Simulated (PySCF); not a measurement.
Substituent chemical shifts

Parent skeleton `[CH2:1]=[S:2]`; one hydrogen on atom 1 is replaced by X. Hydrogens on one atom are averaged.

PySCF calculation with geometry from PBE0-D3(BJ)/def2-SVP and NMR shieldings at PBE0/pcSseg-1/GIAO; in vacuum, rapidly exchanging positions averaged, single conformer, non-relativistic.

Chemical shifts δ = σref − σ; ¹³C and ¹H vs TMS; ³³S vs CS2, all at this level.

Parent (X = H): C1 262.9, S2 1358.6, H(C1) 11.58 ppm. Effects are Δδ = δ(X) − δ(H), positive for deshielding.

Task: Give Δδ (ppm) for X = cPr, SOCH3, BF2, OCHF2.

Result: 
| X | SMILES | C1 | S2 | H(C1) |
| --- | --- | --- | --- | --- |
| cPr | S=CC1CC1 | -2.6 | -400.1 | -1.61 |
| SOCH3 | C[S@@](=O)C=S | +30.1 | -203.9 | +1.25 |
| BF2 | FB(F)C=S | +52.8 | +843.1 | +2.53 |
| OCHF2 | FC(F)OC=S | -50.7 | -852.8 | -2.57 |

Task: Which position responds most, and to which substituents?

Result: S2: from -852.8 ppm with OCHF2 to +843.1 ppm with BF2.

Timing: 5 timed runs behind this (PBE0/pcSseg-1 NMR shielding; inputs of 4 to 11 atoms) took 2.5 to 9.8 s of wall time each (median 7.6 s), on one thread of Arm Neoverse V1 (where recorded). Some hosts were shared, so the times are rough.
